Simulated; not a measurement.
Input (PBE-QIDH/def2-TZVPD):

Input:
```yaml
crystal:
  periodic: [false, false, false]
  atoms:
    - {symbol: S, position_ang: [0.00008847, 0.23160742, -0.44340035]}
    - {symbol: O, position_ang: [-0.00913114, 1.47909038, 0.36871709]}
    - {symbol: C, position_ang: [1.35685821, -0.79445686, 0.19502839]}
    - {symbol: C, position_ang: [-1.34932659, -0.80911957, 0.18682947]}
    - {symbol: H, position_ang: [1.25281814, -0.88687215, 1.27606774]}
    - {symbol: H, position_ang: [-2.27826206, -0.29833962, -0.06004470]}
    - {symbol: H, position_ang: [1.34325030, -1.77162955, -0.28833934]}
    - {symbol: H, position_ang: [2.28168311, -0.27363282, -0.04622945]}
    - {symbol: H, position_ang: [-1.32220226, -1.78607156, -0.29641485]}
    - {symbol: H, position_ang: [-1.25084331, -0.90043755, 1.26848240]}
basis:
  gaussian:
    orbitals: def2-TZVPD
hamiltonian:
  xc: {name: PBE-QIDH}
magnetization: {spin_polarized: false}
correlation: {electrons: outside_noble_gas}
```

Output:

```
WARN dft: RAYON_NUM_THREADS=4 ignored (pool sized by the plan → 4); use --threads N
Functional definition: PBE-QIDH
integrals: 0.42 GiB planned
1452 factors; integrals over basis functions are off by at most 1.0e-3 eV
mean field: 1.24 GiB planned
mean field evaluation 1: about -15030.8187 eV, gradient 5.2e1 eV
mean field evaluation 2: about -15030.9296 eV, gradient 5.2e1 eV
mean field evaluation 4: about -15036.0004 eV, gradient 8.7e0 eV
mean field evaluation 8: about -15036.1565 eV, gradient 5.3e-1 eV
mean field evaluation 16: about -15036.1571 eV, gradient 1.6e-4 eV
mean field -15036.15713390 eV, -552.5685827974 hartree, gradient 3.1e-6 eV, S^2 0.000000; 0 other end points of the search recorded, 0 dependent functions left out
8 core orbitals not correlated
reference -15036.15714954 eV, -552.5685833723 hartree; 13, 13 occupied and 193, 193 virtual orbitals, 1452 factors
second order -23.66541637 eV of doubles, -0.00000000 eV of singles
Total energy: -15044.04562167 eV, -552.8584793759 hartree
```
